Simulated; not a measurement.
A run for the program: R-B3LYP/def2-TZVPPD on CH4O (SMILES CO). Files ending in .json are basis or fitting sets from the Basis Set Exchange.

Input:
```yaml
crystal:
  periodic: [false, false, false]
  atoms:
    - {symbol: C, position_ang: [0.35853575, 0.16298579, -0.04924378]}
    - {symbol: O, position_ang: [0.30316989, -1.01430710, 0.74658696]}
    - {symbol: H, position_ang: [0.23727688, -0.05768253, -1.11469419]}
    - {symbol: H, position_ang: [1.34422351, 0.59901340, 0.10437426]}
    - {symbol: H, position_ang: [-0.39573701, 0.89756779, 0.25229461]}
    - {symbol: H, position_ang: [-0.56022166, -1.42439580, 0.63417151]}
basis:
  gaussian:
    orbitals: def2-TZVPPD.json
hamiltonian:
  xc: {name: B3LYP}
scf: {lower_state_search: off}
```

The log:

```
Functional definition: B3LYP
[...]
these checks for a lower state are left out or cut short: stability, starts, cluster_reference, orbital_swaps, neighbouring_geometries, increment
integrals: 0.03 GiB planned
594 factors; their error is unknown
mean field: 0.42 GiB planned
mean field evaluation 1: about -3145.1011 eV, gradient 5.3e1 eV
mean field evaluation 2: about -3137.3816 eV, gradient 8.3e1 eV
mean field evaluation 4: about -3150.5294 eV, gradient 3.7e0 eV
mean field evaluation 8: about -3150.5472 eV, gradient 3.4e-2 eV
mean field -3150.54723766 eV, -115.7804754663 hartree, gradient 5.3e-6 eV, S^2 0.000000; 0 other end points of the search recorded, 0 dependent functions left out
reference -3150.54745933 eV, -115.7804836126 hartree; 9, 9 occupied and 136, 136 virtual orbitals, 594 factors
Total energy: -3150.54745933 eV, -115.7804836126 hartree
Checks for a lower state left out: stability, starts, cluster_reference, orbital_swaps, neighbouring_geometries, increment
```

The run converged.

Cost: very roughly 0.8 core-seconds.
